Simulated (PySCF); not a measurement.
# PW6B95-D3(BJ)/ma-def2-TZVP run of MgH2 (SMILES [H][Mg][H])

We compute a geometry optimisation of MgH2. The job is set up through an ASE script.

The results are computed with PySCF 2.14.0.

4 further runs of the same task are left out: 4 set aside as unsound or not needed.

## Step 1: The system as given

The species is MgH2 (3 atoms), meant as a singlet with charge 0. As SMILES, `[H][Mg][H]`. Geometry: a GFN2-xTB relaxation, a rough one for these elements and not checked as a minimum. The run starts from this shape.

Bond lengths: Mg1–H2 1.630 Å, Mg1–H3 1.633 Å. Angles: H2–Mg1–H3 179.9°.

## Step 2: A structure relaxation at PW6B95-D3(BJ)/ma-def2-TZVP

input.py reads:

```python
# MgH2
import pyscf.grad
from pyscf import gto, dft
from ase.optimize import BFGS
from pyscf.pbc.tools.pyscf_ase import PySCF, ase_atoms_to_pyscf
from ase import Atoms

atoms = Atoms(['Mg', 'H', 'H'], positions=[
    [0.000850, 0.000480, 0.000960],
    [-0.017730, -0.021700, 1.630720],
    [0.016880, 0.021220, -1.631680],
])

mol = gto.M(
    atom=ase_atoms_to_pyscf(atoms),
    verbose=0,
    basis='ma-def2-tzvp',
    charge=0,
    max_memory=1860,
)

mf = dft.RKS(mol, xc='pw6b95')
mf.disp = 'd3bj'
atoms.calc = PySCF(method=mf)

opt = BFGS(atoms, trajectory='opt.traj')
converged = opt.run(fmax=0.02, steps=60)
print('converged:', converged)
print(atoms.get_positions().round(5))
e_ev = atoms.get_potential_energy()
print('energy %.6f eV' % e_ev)
```

Started as:

```
$ OMP_NUM_THREADS=1 python input.py
```

Output:

```text
Step     Time          Energy          fmax
BFGS:    0 hh:mm:ss    -5481.397301        0.737805
BFGS:    1 hh:mm:ss    -5481.410877        0.604357
BFGS:    2 hh:mm:ss    -5481.442399        0.072753
BFGS:    3 hh:mm:ss    -5481.442778        0.016503
converged: True
[[ 7.30000e-04  4.20000e-04 -5.70000e-04]
 [-1.83600e-02 -2.25300e-02  1.69650e+00]
 [ 1.76300e-02  2.21000e-02 -1.69592e+00]]
energy -5481.442778 eV
```

Wall time 8.1 s (1 thread of Arm Neoverse V1, shared host); peak memory 0.34 GiB.

The path in brief:

```tsv
step	energy from the first frame kept (eV)	largest force (eV/Å)
0	0.0000	0.7378
1	-0.0136	0.6044
2	-0.0451	0.0728
3	-0.0455	0.0165
```

After the run. Bond lengths: Mg1–H2 1.697 Å, Mg1–H3 1.696 Å. Angles: H2–Mg1–H3 179.9°.

## Step 3: Results

At PW6B95-D3(BJ)/ma-def2-TZVP:

```
               quantity          value
total energy at the end  -201.43931 Eh
          dipole moment         0.01 D
            HOMO energy       -7.29 eV
            LUMO energy       -0.70 eV
          HOMO–LUMO gap        6.59 eV
      dispersion energy   -0.93 kJ/mol
```

What this shows: At the final geometry: Bond lengths: Mg1–H2 1.697 Å, Mg1–H3 1.696 Å. Angles: H2–Mg1–H3 179.9°. The optimisation took 3 steps and changed the energy by -0.045 eV.
